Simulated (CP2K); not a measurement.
**MNDO run of Al2H4 (SMILES [AlH2][AlH2])**

Aim: the vertical singlet–triplet gap of Al2H4 at MNDO, from 2 runs. 

Program for the calculation: CP2K 2026.2.

3 further runs of the same task are left out: 1 that didn't finish, 2 set aside as unsound or not needed.

## 1. Starting point

The species is Al2H4 (6 atoms), meant as a singlet with charge 0. As SMILES, `[AlH2][AlH2]`. Geometry: a GFN2-xTB relaxation, a rough one for these elements and not checked as a minimum.

Bond lengths: Al1–Al2 2.497 Å, Al1–H3 1.595 Å, Al1–H4 1.602 Å, Al2–H5 1.602 Å, Al2–H6 1.595 Å. Angles: Al1–Al2–H5 90.7°, Al1–Al2–H6 149.4°, Al2–Al1–H3 149.3°, Al2–Al1–H4 90.8°, H5–Al2–H6 119.9°, H3–Al1–H4 119.9°.

## 2. A single-point energy at MNDO

molecule.xyz reads:

```xyz
6

Al    -0.854090    -0.947540     0.010480
Al     0.449880     1.168890     0.243310
H     -2.195980    -1.768100     0.274600
H      0.366300    -1.639050    -0.764220
H      1.691610     0.512150    -0.527710
H      0.542270     2.673660     0.763540
```

job.inp reads:

```
&GLOBAL
 PROJECT job
 RUN_TYPE ENERGY
 PRINT_LEVEL MEDIUM
&END GLOBAL

&FORCE_EVAL
 METHOD QUICKSTEP
 &DFT
  &QS
   METHOD MNDO
   EPS_DEFAULT 1.0E-10
   &SE
    &COULOMB
     CUTOFF [angstrom] 50
     RC_RANGE [angstrom] 0
    &END COULOMB
    &EXCHANGE
     CUTOFF [angstrom] 50
     RC_RANGE [angstrom] 0
    &END EXCHANGE
   &END SE
  &END QS
  &POISSON
   PERIODIC NONE
   POISSON_SOLVER ANALYTIC
  &END POISSON
  &SCF
   SCF_GUESS ATOMIC
   EPS_SCF 1.0E-07
   MAX_SCF 100
   ADDED_MOS 2
   &DIAGONALIZATION
    ALGORITHM STANDARD
   &END DIAGONALIZATION
   &MIXING
    METHOD DIRECT_P_MIXING
    ALPHA 0.4
   &END MIXING
  &END SCF
  &PRINT
   &MOMENTS
    PERIODIC F
    REFERENCE COM
    MAX_MOMENT 1
   &END MOMENTS
   &MO ON
    ENERGIES T
    OCCUPATION_NUMBERS T
    NDIGITS 6
    &EACH
     QS_SCF 0
    &END EACH
    ADD_LAST NUMERIC
   &END MO
   &HIRSHFELD OFF
   &END HIRSHFELD
  &END PRINT
 &END DFT
 &SUBSYS
  &CELL
   ABC 11.9 12.4 9.5
   PERIODIC NONE
  &END CELL
  &TOPOLOGY
   COORD_FILE_NAME molecule.xyz
   COORD_FILE_FORMAT XYZ
   &CENTER_COORDINATES
   &END CENTER_COORDINATES
  &END TOPOLOGY
 &END SUBSYS
&END FORCE_EVAL
```

The run is started by

```console
$ OMP_NUM_THREADS=1 cp2k.psmp -i job.inp > job.out 2>&1
```

Standard output:

```text
CP2K| version string:                                       CP2K version 2026.2
[...]
 GLOBAL| Method name                                                        CP2K
[...]
 GLOBAL| Run type                                                         ENERGY
[...]
                             - Atoms:                                          6
[...]
                             - Spherical basis functions:                     12
[...]
 Number of electrons:                                                         10
[...]
     1 P_Mix/Diag. 0.40E+00    0.0     0.68572598        -3.5589954046 -3.56E+00
[...]
    17 DIIS/Diag.  0.80E-07    0.0     0.00000008        -5.4464313637 -8.53E-14
  *** SCF run converged in    17 steps ***
  Core-core repulsion energy [eV]:                            198.86977378828510
  Core Hamiltonian energy [eV]:                              -186.52946758068248
  Two-electron integral energy [eV]:                         -321.09048138694476
  Electronic energy [eV]:                                    -347.07470827415489
  Total energy [eV]:                                         -148.20493448586976
  Atomic reference energy [eV]:                               152.52469826605656
  Heat of formation [kcal/mol]:                                99.61612716806991
[...]
 SE_DIPOLE| Moment [Debye]          1.15325845      -0.63132390      -0.72406473
 SE_DIPOLE| Derivative [a.u.]       0.00000000       0.00000000       0.00000000
 ENERGY| Total FORCE_EVAL ( QS ) energy [hartree]             -5.446431363694182
[...]
```

Wall time 1.8 s (1 thread of AMD EPYC, shared host); peak memory 0.18 GiB.

## 3. The triplet at the same level

molecule.xyz is that of step 2.

job.inp reads:

```
&FORCE_EVAL
    METHOD QS
    &DFT
        CHARGE 0
        MULTIPLICITY 3
        SPIN_POLARIZED T
        &QS
            METHOD MNDO
            EPS_DEFAULT 1.0E-10
            &SE
                &COULOMB
                    CUTOFF [angstrom] 50
                    RC_RANGE [angstrom] 0
                &END
                &EXCHANGE
                    CUTOFF [angstrom] 50
                    RC_RANGE [angstrom] 0
                &END
            &END
        &END
        &POISSON
            PERIODIC NONE
            POISSON_SOLVER ANALYTIC
        &END
        ! SCF settings
        &SCF
            SCF_GUESS ATOMIC
            EPS_SCF 1.0E-07
            MAX_SCF 100
            ADDED_MOS 4
            &DIAGONALIZATION
                ALGORITHM STANDARD
            &END
            &MIXING
                METHOD DIRECT_P_MIXING
                ALPHA 0.4
            &END
        &END
        ! extra output
        &PRINT
            &MOMENTS
                PERIODIC F
                REFERENCE COM
                MAX_MOMENT 1
            &END
            &MO ON
                ENERGIES T
                OCCUPATION_NUMBERS T
                NDIGITS 6
                &EACH
                    QS_SCF 0
                &END
                ADD_LAST NUMERIC
            &END
            &HIRSHFELD OFF
            &END
        &END
    &END
    ! atoms, cell and kinds
    &SUBSYS
        &CELL
            ABC [angstrom] 11.9 12.4 9.5
            PERIODIC NONE
        &END
        &TOPOLOGY
            COORD_FILE_NAME molecule.xyz
            COORD_FILE_FORMAT XYZ
            &CENTER_COORDINATES
            &END
        &END
    &END
&END

&GLOBAL
    PROJECT job
    RUN_TYPE ENERGY
    PRINT_LEVEL MEDIUM
&END
```

The run is started by

```console
$ OMP_NUM_THREADS=1 cp2k.psmp -i job.inp -o job.out
```

Standard output:

```text
CP2K| version string:                                       CP2K version 2026.2
[...]
 GLOBAL| Method name                                                        CP2K
[...]
 GLOBAL| Run type                                                         ENERGY
[...]
                             - Atoms:                                          6
[...]
                             - Spherical basis functions:                     12
[...]
 Number of electrons:                                                          6
[...]
     1 P_Mix/Diag. 0.40E+00    0.0     0.53996182        -3.5589954046 -3.56E+00
[...]
    32 DIIS/Diag.  0.81E-07    0.0     0.00000009        -5.3898737235 -9.95E-14
  *** SCF run converged in    32 steps ***
  Core-core repulsion energy [eV]:                            198.86977378828510
  Core Hamiltonian energy [eV]:                              -184.66576511783896
  Two-electron integral energy [eV]:                         -321.73986299874196
  Electronic energy [eV]:                                    -345.53569661720991
  Total energy [eV]:                                         -146.66592282892481
  Atomic reference energy [eV]:                               152.52469826605656
  Heat of formation [kcal/mol]:                               135.10658190880091
[...]
 SE_DIPOLE| Moment [Debye]          0.61063552      -0.33537444      -0.38379233
 SE_DIPOLE| Derivative [a.u.]       0.00000000       0.00000000       0.00000000
 ENERGY| Total FORCE_EVAL ( QS ) energy [hartree]             -5.389873723514698
[...]
```

Wall time 1.9 s (1 thread of AMD EPYC, shared host); peak memory 0.18 GiB.

## 4. What came out

Level: MNDO.

| quantity | value |
| --- | --- |
| singlet: total energy | -5.44643 Eh |
| singlet: dipole moment | 1.50 D |
| singlet: HOMO energy | -8.49 eV |
| singlet: LUMO energy | -0.76 eV |
| singlet: HOMO–LUMO gap | 7.73 eV |
| singlet: heat of formation | 99.6 kcal/mol |
| triplet: total energy | -5.38987 Eh |
| triplet: dipole moment | 0.80 D |
| triplet: HOMO energy (highest over α and β) | -7.03 eV |
| triplet: LUMO energy (lowest over α and β) | -2.27 eV |
| triplet: heat of formation | 135.1 kcal/mol |
| vertical energy of the triplet above the singlet | 1.539 eV |

**Reading.** At this shape the triplet lies 1.54 eV (35 kcal/mol) above the singlet.
